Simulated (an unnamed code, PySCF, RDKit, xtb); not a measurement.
# Which structure has the formula CH4BN?

Task: start from the formula CH4BN, draw up candidate structures, narrow them down in stages, and characterise the one that lies lowest at 298.15 K.

The funnel: GFN2-xTB relaxations, single points with a density functional, relaxations at PBE0-D4/def2-TZVP, harmonic vibrations, and a last energy at a higher level. All values are calculated.

4 further runs of the same task are left out: 4 set aside as unsound or not needed.

### 1 Drawing up candidates

All bonding patterns within simple valence rules are listed by program: one Lewis structure each, at most two rings and one unusual centre or charged pair. O–O, O–halogen and N–halogen bonds and N–N–N chains are not drawn. That gives 22 candidates.

c074 C=BN; c162 [CH2+][BH-]=N; c219 CB=N; c240 [BH-]1=C[NH2+]1; c263 B1CN1; c324 C#[B-][NH3+]; c341 [B]CN (triplet); c447 B[C-]=[NH2+]; c470 [BH2-]1C=[NH+]1; c516 B=[C-][NH3+]; c602 [CH+]=[BH-]N; c702 BN=C; c746 BC=N; c753 B[NH+]=[CH-]; c764 [B]CN; c769 B=CN; c771 [B]NC (triplet); c789 [BH3-][C+]=N; c812 [B]NC; c848 B=NC; c853 B=[NH+][CH2-]; c859 [BH3-][N+]#C.

Candidates are built by distance geometry, with a force field where one applies, in up to four conformers (letters a to d). 7 starts with atoms placed at random are added, to find patterns that the rules miss.

### 2 Search with GFN2-xTB

All 29 starts are relaxed the same way. One of them, c789a (enumerated, embedded by distance geometry and UFF), in full:

The input, start.xyz:

```xyz
7
c789a
C     -0.568415     0.272337     0.214366
B      0.223542     0.074979    -1.117856
N     -1.183856     0.456680     1.236192
H      0.725886     1.078090    -1.478357
H      1.173697    -0.695331    -0.899306
H     -0.451740    -0.408088    -1.937890
H     -1.260872     1.361166     1.707128
```

Launch:

```
$ xtb start.xyz --gfn 2 --opt
```

Output, shortened:

```text
* xtb version 6.7.1
[...]
          :  # basis functions                  16          :
[...]
          :  # electrons                        16          :
[...]
          :  Hamiltonian                  GFN2-xTB          :
[...]
          :  net charge                          0          :
          :  unpaired electrons                  0          :
[...]
   *** convergence criteria satisfied after 13 iterations ***
[...]
   *** GEOMETRY OPTIMIZATION CONVERGED AFTER 18 ITERATIONS ***
[...]
   *** convergence criteria satisfied after 3 iterations ***
[...]
         ::                     SUMMARY                     ::
         :::::::::::::::::::::::::::::::::::::::::::::::::::::
         :: total energy              -8.272035578040 Eh    ::
         :: gradient norm              0.000435891167 Eh/a0 ::
         :: HOMO-LUMO gap              4.009638374185 eV    ::
         ::.................................................::
         :: SCC energy                -8.432314974545 Eh    ::
         :: -> isotropic ES            0.037160000984 Eh    ::
         :: -> anisotropic ES          0.002902242004 Eh    ::
         :: -> anisotropic XC          0.018422777839 Eh    ::
         :: -> dispersion             -0.002380507690 Eh    ::
         :: repulsion energy           0.160279396505 Eh    ::
         :: add. restraining           0.000000000000 Eh    ::
         :: total charge              -0.000000000000 e     ::
         :::::::::::::::::::::::::::::::::::::::::::::::::::::
[...]
         8        2.0000           -0.3760669             -10.2333 (HOMO)
         9                         -0.2287154              -6.2237 (LUMO)
[...]
     #   Z          covCN         q      C6AA      α(0)
     1   6 C        1.816     0.082    29.130     8.721
     2   5 B        3.698     0.066    21.375     7.484
     3   7 N        1.772    -0.142    24.826     7.378
     4   1 H        0.931    -0.073     4.708     3.393
     5   1 H        0.931    -0.073     4.713     3.394
     6   1 H        0.931    -0.073     4.711     3.394
     7   1 H        0.861     0.215     1.035     1.593
[...]
     #   Z sym  total        # sym  WBO       # sym  WBO       # sym  WBO
 ---------------------------------------------------------------------------
     1   6 C    3.680 --     3 N    2.418     2 B    1.005
     2   5 B    3.663 --     1 C    1.005     5 H    0.856     6 H    0.854
                             4 H    0.853
     3   7 N    3.585 --     1 C    2.418     7 H    0.917
     4   1 H    0.995 --     2 B    0.853
     5   1 H    0.995 --     2 B    0.856
     6   1 H    0.995 --     2 B    0.854
     7   1 H    0.954 --     3 N    0.917
 ---------------------------------------------------------------------------
[...]
molecular dipole:
                 x           y           z       tot (Debye)
 q only:       -0.551       0.310       0.942
   full:       -0.752       0.432       1.278       3.926
molecular quadrupole (traceless):
[...]
          | TOTAL ENERGY               -8.272035578040 Eh   |
          | GRADIENT NORM               0.000435891167 Eh/α |
          | HOMO-LUMO GAP               4.009638374185 eV   |
           -------------------------------------------------
[...]
```

### 3 The minima found

27 of the 29 relaxations converged; 8 ended on a minimum already found. 19 distinct structures remain:

| label | start | SMILES after | spin | energy (kcal/mol) | note |
| --- | --- | --- | --- | --- | --- |
| c219a | drawn | CB=N | singlet | 0.0 |  |
| c702a | drawn | BN=C | singlet | 4.0 |  |
| c672 | random and drawn | B1CN1 | singlet | 20.8 |  |
| c737 | random and drawn | C=BN | singlet | 29.4 |  |
| c859a | drawn | [BH3-][N+]#C | singlet | 30.1 |  |
| c789a | drawn | [BH3-][C+]=N | singlet | 38.3 |  |
| c470a | drawn | [BH2-]1C=[NH+]1 | singlet | 39.9 |  |
| c569 | random and drawn | BC=N | singlet | 40.5 |  |
| c447a | drawn | B[C-]=[NH2+] | singlet | 50.9 |  |
| c240a | drawn | [BH-]1=C[NH2+]1 | singlet | 55.5 |  |
| c753a | drawn | B[NH+]=[CH-] | singlet | 57.4 |  |
| c169 | random and drawn | B=CN | singlet | 58.3 |  |
| c812a | drawn | [B]NC | singlet | 68.3 |  |
| c853a | drawn | B=[NH+][CH2-] | singlet | 70.2 |  |
| c324a | drawn and random | C#[B-][NH3+] | singlet | 97.4 |  |
| c764a | drawn | [B]CN | singlet | 114.1 |  |
| c771a | drawn | [B]NC | triplet | 120.9 |  |
| c516a | drawn | B#CN.[H][H] | singlet | 147.6 | fell apart |
| c341a | drawn | [B]CN | triplet | 154.8 |  |

GFN2-xTB has no spin polarisation, so it can't rank spin states and is rough for open shells.

### 4 Screening with a density functional

A choice of the minima (the low ones first, few conformers of a pattern, up to a cap) and the lowest that fell apart get a single point at r2SCAN-D4/def2-SVP on the tight-binding geometry, and one at HF/STO-3G for comparison. The lowest singlets are also tried as triplets at the same geometry (label ending in t). The first, c219a:

The input, input.yaml:

```yaml
crystal:
  periodic: [false, false, false]
  atoms:
    - {symbol: C, position_ang: [-0.332702, -0.372988, -1.014941]}
    - {symbol: B, position_ang: [-0.105179, 0.697716, 0.074500]}
    - {symbol: "N", position_ang: [0.077978, 1.555771, 0.953676]}
    - {symbol: H, position_ang: [-1.364498, -0.370482, -1.360217]}
    - {symbol: H, position_ang: [-0.113836, -1.369787, -0.637849]}
    - {symbol: H, position_ang: [0.304762, -0.200241, -1.879425]}
    - {symbol: H, position_ang: [0.220772, 2.240826, 1.651938]}
basis:
  gaussian:
    orbitals: def2-SVP
hamiltonian:
  xc: {name: r2SCAN}
  dispersion: d4
scf:
  lower_state_search: off
```

Launch:

```
$ dft run input.yaml --threads 2 --pin off --max-ram 4350MiB --events-out events.jsonl --progress --plain --runs-dir runs
```

Output, shortened:

```text
Warning: RAYON_NUM_THREADS=2 ignored (pool sized by the plan → 2); use --threads N
Functional definition: r2SCAN
  name "r2SCAN"
[...]
716 factors; their error is unknown
[...]
mean field -3264.51929750 eV, -119.9688714126 hartree, gradient 1.3e-6 eV, S^2 0.000000; 0 other end points of the search recorded, 0 dependent functions left out
reference -3264.51930600 eV, -119.9688717247 hartree; 11, 11 occupied and 51, 51 virtual orbitals, 716 factors
Total energy: -3264.53900979 eV, -119.9695958258 hartree
Checks for a lower state left out: stability, starts, cluster_reference, orbital_swaps, neighbouring_geometries, increment
```

It took 1.1 s on 2 threads of Intel Xeon at 2.50GHz (Skylake/Cascade Lake), shared host.

Relative energies in kcal/mol, each column from its lowest structure that stays in one piece:

| label | SMILES | spin | GFN2-xTB | HF/STO-3G | r2SCAN-D4/def2-SVP |
| --- | --- | --- | --- | --- | --- |
| c219a | CB=N | singlet | 0.0 | 0.0 | 0.0 |
| c737 | C=BN | singlet | 29.4 | 36.5 | 21.0 |
| c702a | BN=C | singlet | 4.0 | 21.3 | 22.2 |
| c672 | B1CN1 | singlet | 20.8 | 31.0 | 35.8 |
| c789a | [BH3-][C+]=N | singlet | 38.3 | 57.0 | 45.6 |
| c859a | [BH3-][N+]#C | singlet | 30.1 | 54.6 | 49.8 |
| c470a | [BH2-]1C=[NH+]1 | singlet | 39.9 | 53.8 | 56.2 |
| c737t | C=BN | triplet | – | – | 120.1 |
| c702at | BN=C | triplet | – | – | 122.7 |
| c219at | CB=N | triplet | – | – | 148.8 |
| c516a | B#CN.[H][H] | singlet | 147.6 | 230.7 | 177.8 |

### 5 Third filter: density-functional geometries

3 candidates are relaxed at PBE0-D4/def2-TZVP (chosen among the lowest in one piece). The first, c219a:

Edit input.yaml of step 4 so:

```diff
@@ -5,3 +5,3 @@
     - {symbol: B, position_ang: [-0.105179, 0.697716, 0.074500]}
-    - {symbol: "N", position_ang: [0.077978, 1.555771, 0.953676]}
+    - {symbol: N, position_ang: [0.077978, 1.555771, 0.953676]}
     - {symbol: H, position_ang: [-1.364498, -0.370482, -1.360217]}
@@ -12,7 +12,9 @@
   gaussian:
-    orbitals: def2-SVP
+    orbitals: def2-TZVP
 hamiltonian:
-  xc: {name: r2SCAN}
+  xc: pbe0
   dispersion: d4
 scf:
-  lower_state_search: off
+  lower_state_search: "off"
+relax:
+  f_tol: 0.003
```

Launch:

```
$ dft run input.yaml --threads 2 --pin off --max-ram 4350MiB --events-out events.jsonl --progress --plain --runs-dir runs
```

Output, shortened:

```text
Warning: RAYON_NUM_THREADS=2 ignored (pool sized by the plan → 2); use --threads N
[...]
Functional definition: PBE0
  name "PBE0"
[...]
680 factors; their error is unknown
[...]
mean field -3266.13872498 eV, -120.0283842746 hartree, gradient 1.5e-6 eV, S^2 0.000000; 0 other end points of the search recorded, 0 dependent functions left out
[...]
reference -3266.13875220 eV, -120.0283852748 hartree; 11, 11 occupied and 106, 106 virtual orbitals, 680 factors
relax step   1: F+E_penalty+E_count = -3266.20633344 eV  Δ(F+E_penalty+E_count) = +0.000e0 eV  max|allowed force component| = 3.651e-1 eV/Å  Δτ_max = 0.0000 Å  (15 SCF iters, accepted)
[...]
relax step   3: F+E_penalty+E_count = -3266.21032186 eV  Δ(F+E_penalty+E_count) = -2.018e-4 eV  max|allowed force component| = 9.024e-3 eV/Å  Δτ_max = 0.0027 Å  (21 SCF iters, accepted)
[...]
relax step   4: F+E_penalty+E_count = -3266.21032553 eV  Δ(F+E_penalty+E_count) = -3.666e-6 eV  max|allowed force component| = 2.752e-3 eV/Å  Δτ_max = 0.0004 Å  (21 SCF iters, accepted)
Total energy: -3266.21035273 eV, -120.0310165461 hartree
Atom 0 at    -0.332538    -0.371129    -1.012175 Å, force     0.000335     0.002273     0.001224 eV/Å
Atom 1 at    -0.106526     0.691927     0.070673 Å, force     0.000568    -0.002752     0.002460 eV/Å
Atom 2 at     0.076222     1.547889     0.945447 Å, force    -0.001991     0.002579    -0.001874 eV/Å
Atom 3 at    -1.369316    -0.363084    -1.355193 Å, force     0.000179    -0.000625    -0.000574 eV/Å
Atom 4 at    -0.111046    -1.369569    -0.629138 Å, force    -0.000269    -0.000429    -0.001131 eV/Å
Atom 5 at     0.310633    -0.190192    -1.876008 Å, force    -0.000104    -0.000369    -0.000317 eV/Å
Atom 6 at     0.219867     2.234974     1.644075 Å, force     0.001282    -0.000677     0.000211 eV/Å
Dipole moment:    -0.027843    -0.126137    -0.129682 e Å
Checks for a lower state left out: stability, starts, cluster_reference, orbital_swaps, neighbouring_geometries, increment
```

Wall time 9.9 s (2 threads of Intel Xeon at 2.50GHz (Skylake/Cascade Lake), shared host).

Energy change by step (eV): 0.0000, -0.0038, -0.0040, -0.0040.

After the run. Bond lengths: C1–B2 1.534 Å, B2–N3 1.237 Å, C1–H4 1.092 Å, C1–H5 1.092 Å, C1–H6 1.092 Å, N3–H7 0.990 Å. Angles: C1–B2–N3 179.9°, B2–C1–H4 110.9°, B2–C1–H5 110.9°, B2–C1–H6 110.9°, B2–N3–H7 179.8°, H4–C1–H5 108.0°, H4–C1–H6 108.0°, H5–C1–H6 108.0°.

### 6 The relaxed candidates

```csv
label,spin,r2SCAN-D4/def2-SVP (kcal/mol),"PBE0-D4/def2-TZVP, relaxed (kcal/mol)",time
c219a,singlet,0.0,0.0,9.9 s
c737,singlet,21.0,19.5,15 s
c702a,singlet,22.2,22.5,24 s
```

c219a: Bond lengths: C1–B2 1.534 Å, B2–N3 1.237 Å, C1–H4 1.092 Å, C1–H5 1.092 Å, C1–H6 1.092 Å, N3–H7 0.990 Å. Angles: C1–B2–N3 179.9°, B2–C1–H4 110.9°, B2–C1–H5 110.9°, B2–C1–H6 110.9°, B2–N3–H7 179.8°, H4–C1–H5 108.0°, H4–C1–H6 108.0°, H5–C1–H6 108.0°.

c737: Bond lengths: C1–B2 1.387 Å, B2–N3 1.364 Å, C1–H4 1.084 Å, C1–H5 1.084 Å, N3–H6 1.007 Å, N3–H7 1.007 Å. Angles: C1–B2–N3 180.0°, B2–C1–H4 122.2°, B2–C1–H5 122.2°, B2–N3–H6 123.0°, B2–N3–H7 123.0°, H4–C1–H5 115.6°, H6–N3–H7 113.9°.

c702a: Bond lengths: C1–N3 1.240 Å, B2–N3 1.351 Å, B2–H4 1.197 Å, B2–H5 1.197 Å, C1–H6 1.094 Å, C1–H7 1.094 Å. Angles: C1–N3–B2 180.0°, N3–C1–H6 121.4°, N3–C1–H7 121.4°, N3–B2–H4 118.6°, N3–B2–H5 118.6°, H6–C1–H7 117.1°, H4–B2–H5 122.7°.

### 7 Vibrations and thermal terms

The lowest few in one piece go on as finalists. Harmonic vibrations at PBE0-D4/def2-TZVP test each finalist and give the zero-point energy and the thermal terms. The first, c219a:

The input, input.yaml:

```yaml
crystal:
  periodic: [false, false, false]
  atoms:
    - {symbol: C, position_ang: [-0.332538, -0.371129, -1.012175]}
    - {symbol: B, position_ang: [-0.106526, 0.691927, 0.070673]}
    - {symbol: N, position_ang: [0.076222, 1.547889, 0.945447]}
    - {symbol: H, position_ang: [-1.369316, -0.363084, -1.355193]}
    - {symbol: H, position_ang: [-0.111046, -1.369569, -0.629138]}
    - {symbol: H, position_ang: [0.310633, -0.190192, -1.876008]}
    - {symbol: H, position_ang: [0.219867, 2.234974, 1.644075]}
basis:
  gaussian:
    orbitals: def2-TZVP
hamiltonian:
  xc: pbe0
  dispersion: d4
scf:
  lower_state_search: "off"
phonons: {}
```

Launch:

```
$ dft run input.yaml --threads 2 --pin off --max-ram 4350MiB --events-out events.jsonl --progress --plain --runs-dir runs
```

Output, shortened:

```text
Warning: RAYON_NUM_THREADS=2 ignored (pool sized by the plan → 2); use --threads N
[... 2 set-up lines as earlier in the session ...]
[...]
680 factors; their error is unknown
[...]
mean field -3266.14256747 eV, -120.0285254837 hartree, gradient 1.4e-6 eV, S^2 0.000000; 0 other end points of the search recorded, 0 dependent functions left out
[...]
reference -3266.14259468 eV, -120.0285264835 hartree; 11, 11 occupied and 106, 106 virtual orbitals, 680 factors
[...]
680 factors; their error is unknown
mean field -3266.14241031 eV, -120.0285197081 hartree, gradient 1.9e-6 eV, S^2 0.000000; 0 other end points of the search recorded, 0 dependent functions left out
[...]
reference -3266.14243752 eV, -120.0285207079 hartree; 11, 11 occupied and 106, 106 virtual orbitals, 680 factors
[...]
680 factors; their error is unknown
[...]
Total energy: -3266.21035273 eV, -120.0310165461 hartree
Atom 0 at    -0.332538    -0.371129    -1.012175 Å, force     0.000355     0.002276     0.001246 eV/Å
Atom 1 at    -0.106526     0.691927     0.070673 Å, force     0.000561    -0.002793     0.002417 eV/Å
Atom 2 at     0.076222     1.547889     0.945447 Å, force    -0.001987     0.002602    -0.001849 eV/Å
Atom 3 at    -1.369316    -0.363084    -1.355193 Å, force     0.000173    -0.000628    -0.000579 eV/Å
Atom 4 at    -0.111046    -1.369569    -0.629138 Å, force    -0.000275    -0.000415    -0.001136 eV/Å
Atom 5 at     0.310633    -0.190192    -1.876008 Å, force    -0.000110    -0.000368    -0.000314 eV/Å
Atom 6 at     0.219867     2.234974     1.644075 Å, force     0.001283    -0.000674     0.000214 eV/Å
Dipole moment:    -0.027843    -0.126137    -0.129681 e Å
Vibrations: 334.40 334.50 411.95 412.19 833.13 903.95 904.01 1326.58 1452.36 1452.38 2032.43 3061.25 3139.27 3139.36 3906.55 cm⁻¹, zero-point energy 1.465761 eV
Checks for a lower state left out: stability, starts, cluster_reference, orbital_swaps, neighbouring_geometries, increment
```

It took 98 s on 2 threads of Intel Xeon at 2.50GHz (Skylake/Cascade Lake), shared host.

### 8 Thermal terms of the finalists

At 298.15 K and 1 atm, ideal gas, rigid rotor and harmonic oscillator:

```csv
label,SMILES,spin,point group,lowest mode (cm⁻¹),zero-point (kcal/mol),G − E (kcal/mol)
c219a,CB=N,singlet,C3v,334,33.8,19.0
c737,C=BN,singlet,C2v,325,33.9,19.0
c702a,BN=C,singlet,C2v,211,32.2,17.3
```

### 9 The final energy

Single points at CCSD(T)/def2-TZVPP on the refined geometries decide the order.

c219a, CCSD(T)/def2-TZVPP:

The input, input.yaml:

```yaml
crystal:
  periodic: [false, false, false]
  atoms:
    - symbol: C
      position_ang: [-0.332538, -0.371129, -1.012175]
    - symbol: B
      position_ang: [-0.106526, 0.691927, 0.070673]
    - symbol: N
      position_ang: [0.076222, 1.547889, 0.945447]
    - symbol: H
      position_ang: [-1.369316, -0.363084, -1.355193]
    - symbol: H
      position_ang: [-0.111046, -1.369569, -0.629138]
    - symbol: H
      position_ang: [0.310633, -0.190192, -1.876008]
    - symbol: H
      position_ang: [0.219867, 2.234974, 1.644075]
basis:
  gaussian:
    orbitals: def2-TZVPP
correlation:
  method: ccsd_t
  frozen_orbitals: {C: 1, H: 0, B: 1, "N": 1}
```

Launch:

```
$ dft run input.yaml --threads 2 --pin off --max-ram 4350MiB --events-out events.jsonl --progress --plain --runs-dir runs
```

Output, shortened:

```text
Warning: RAYON_NUM_THREADS=2 ignored (pool sized by the plan → 2); use --threads N
Functional definition: HF
  name "HF"
[...]
881 factors; integrals over basis functions are off by at most 8.9e-4 eV
[...]
mean field -3249.03225417 eV, -119.3997330676 hartree, gradient 1.5e-6 eV, S^2 0.000000; 0 other end points of the search recorded, 0 dependent functions left out
3 core orbitals not correlated: weight in the atoms' cores, before any rotation towards them, 1.000 or more for the frozen orbitals, at most 0.000 for the correlated occupied ones
reference -3249.03225417 eV, -119.3997330676 hartree; 8, 8 occupied and 138, 138 virtual orbitals, 881 factors
second order -12.92557665 eV of doubles, -0.00000000 eV of singles
cycle   1  -13.12400860 eV  change   -2.0e-1 eV  update   8.2e-2
[...]
cycle   9  -13.51611907 eV  change   -9.6e-7 eV  update   7.5e-6
perturbative correction -0.58006999 eV, -0.0213171788 hartree
Total energy: -3263.12844322 eV, -119.9177584605 hartree
```

Run time: 17 s. Hardware: 2 threads of Intel Xeon at 2.50GHz (Skylake/Cascade Lake), shared host; peak memory 0.98 GiB.

### 10 c737 at CCSD(T)/def2-TZVPP

The input, input.yaml:

```yaml
crystal:
  periodic: [false, false, false]
  atoms:
    - {symbol: C, position_ang: [0.100115, -1.101481, 0.079797]}
    - {symbol: B, position_ang: [0.302165, -0.162714, -0.920465]}
    - {symbol: N, position_ang: [0.501027, 0.760831, -1.904691]}
    - {symbol: H, position_ang: [0.036320, -0.825811, 1.126111]}
    - {symbol: H, position_ang: [-0.004348, -2.159020, -0.133775]}
    - {symbol: H, position_ang: [1.415738, 1.034866, -2.223195]}
    - {symbol: H, position_ang: [-0.253707, 1.229609, -2.377833]}
basis:
  gaussian: {orbitals: def2-TZVPP}
correlation: {method: ccsd_t, frozen_orbitals: {C: 1, H: 0, B: 1, "N": 1}}
```

Launch:

```
$ dft run input.yaml --threads 2 --pin off --max-ram 4350MiB --events-out events.jsonl --progress --plain --runs-dir runs
```

Output, shortened:

```text
Warning: RAYON_NUM_THREADS=2 ignored (pool sized by the plan → 2); use --threads N
[... 2 set-up lines as earlier in the session ...]
[...]
878 factors; integrals over basis functions are off by at most 8.7e-4 eV
[...]
mean field -3248.18791828 eV, -119.3687042960 hartree, gradient 3.8e-6 eV, S^2 0.000000; 0 other end points of the search recorded, 0 dependent functions left out
3 core orbitals not correlated: weight in the atoms' cores, before any rotation towards them, 1.000 or more for the frozen orbitals, at most 0.000 for the correlated occupied ones
reference -3248.18791828 eV, -119.3687042960 hartree; 8, 8 occupied and 138, 138 virtual orbitals, 878 factors
second order -12.77266080 eV of doubles, -0.00000000 eV of singles
cycle   1  -13.09653193 eV  change   -3.2e-1 eV  update   7.3e-2
[...]
cycle   9  -13.45825505 eV  change   -7.3e-6 eV  update   1.2e-5
perturbative correction -0.56430546 eV, -0.0207378431 hartree
Total energy: -3262.21047879 eV, -119.8840238899 hartree
```

It took 17 s on 2 threads of Intel Xeon at 2.50GHz (Skylake/Cascade Lake), shared host; peak memory 0.97 GiB.

### 11 Putting it together

Energies in kcal/mol from c219a; G adds the thermal terms to the CCSD(T)/def2-TZVPP energy. The columns left of the relaxed level are at the tight-binding geometries.

```
label  SMILES     spin  GFN2-xTB  HF/STO-3G  r2SCAN-D4/def2-SVP  PBE0-D4/def2-TZVP  HF/def2-TZVPP  MP2/def2-TZVPP  CCSD(T)/def2-TZVPP     G  share at equilibrium     T1
c219a    CB=N  singlet       0.0        0.0                 0.0                0.0            0.0             0.0                 0.0   0.0               100.0 %  0.013
 c737    C=BN  singlet      29.4       36.5                21.0               19.5           19.5            23.0                21.2  21.1               < 0.1 %  0.013
c702a    BN=C  singlet       4.0       21.3                22.2               22.5           21.7            27.4                23.9  22.1               < 0.1 %  0.016
```

Lowest found: c219a, `CB=N`, a singlet of point group C3v. Bond lengths: C1–B2 1.534 Å, B2–N3 1.237 Å, C1–H4 1.092 Å, C1–H5 1.092 Å, C1–H6 1.092 Å, N3–H7 0.990 Å. Angles: C1–B2–N3 179.9°, B2–C1–H4 110.9°, B2–C1–H5 110.9°, B2–C1–H6 110.9°, B2–N3–H7 179.8°, H4–C1–H5 108.0°, H4–C1–H6 108.0°, H5–C1–H6 108.0°.

```xyz
7

C    -0.3325   -0.3711   -1.0122
B    -0.1065    0.6919    0.0707
N     0.0762    1.5479    0.9454
H    -1.3693   -0.3631   -1.3552
H    -0.1110   -1.3696   -0.6291
H     0.3106   -0.1902   -1.8760
H     0.2199    2.2350    1.6441
```

(Continued in part 2 of 2.)
